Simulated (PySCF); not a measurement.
Compound: C5H8.
InChI=1S/C5H8/c1-4-5(2)3/h1H2,2-3H3

Linear response at PBE0/aug-cc-pVTZ (PySCF, frozen core in the response, non-relativistic). Isolated species at its PBE0-D3(BJ)/def2-TZVP geometry, gas phase.

Static isotropic polarisability: 67.46 au (10.00 Å³), principal values 48.6, 57.7, 96.1 au.

Q: What is the polarisability at 1064 nm and at the sodium D line?

A: 68.23 au at 1064 nm (+1.1 %), 70.10 au at 589.3 nm (+3.9 %). The rise at 589.3 nm is 3.41 times that at 1064 nm; a pure ω² law gives 3.26. The lowest singlet lies at 225 nm, shorter than both wavelengths.

Q: What is the isotropic C6 coefficient between two such molecules, C6 = (3/π)∫α(iω)² dω?

A: 1676 au (Eh·bohr⁶) by a ten-point quadrature over imaginary frequencies, which is 1000 eV·Å⁶ or 96.6 J·nm⁶/mol.

Q: Which effective excitation energy ω̄ makes London's formula C6 = (3/4)α²ω̄ exact here?

A: ω̄ = 4·C6/(3α²) = 0.491 Eh = 13.4 eV. A one-pole form α(ω) = α/(1 − ω²/ω̄²) fitted to the 1064 nm value gives 10.9 eV.

Q: What does −C6/R⁶ come to at R = 12 Å between centres?

A: -32 J/mol. This is the leading, orientation-averaged term; C8 and higher terms are left out.

Q: What molar refraction at the D line follows from R = (4π/3)·N_A·α′, with α′ the polarisability volume?

A: α′ = 10.39 Å³ gives R = 26.20 cm³/mol, for isolated, non-vibrating species.

Q: The lowest 10 singlets have (eV, f): 5.52, 0.000; 5.80, 0.002; 6.37, 0.000; 6.39, 0.001; 6.44, 0.051; 6.57, 0.000; 6.57, 0.038; 6.86, 0.165; 6.96, 0.001; 7.12, 0.004. What share of the static polarisability do they carry in the sum over states α = Σ f/ω²?

A: 4.29 au, 6.4 % of α; the largest term, 2.59 au, is that of the state at 6.86 eV. Their oscillator strengths add up to 0.26. Higher states carry the rest.

Q: How anisotropic is the static polarisability, by Δα² = ½[(α1 − α2)² + (α2 − α3)² + (α3 − α1)²]?

A: Δα = 43.6 au, or 0.65 of the isotropic value.

Q: What three-body coefficient follows from the one-pole estimate C9 = (3/4)·α·C6?

A: 84800 au. This is an estimate from the two numbers above, not a computed integral.

Cost: the TDDFT PBE0/aug-cc-pVTZ run behind this (13 atoms in its input) took 57 s on 2 threads of Intel Xeon at 2.7 GHz, with a peak memory of 1.8 GiB. The host was shared with other jobs.
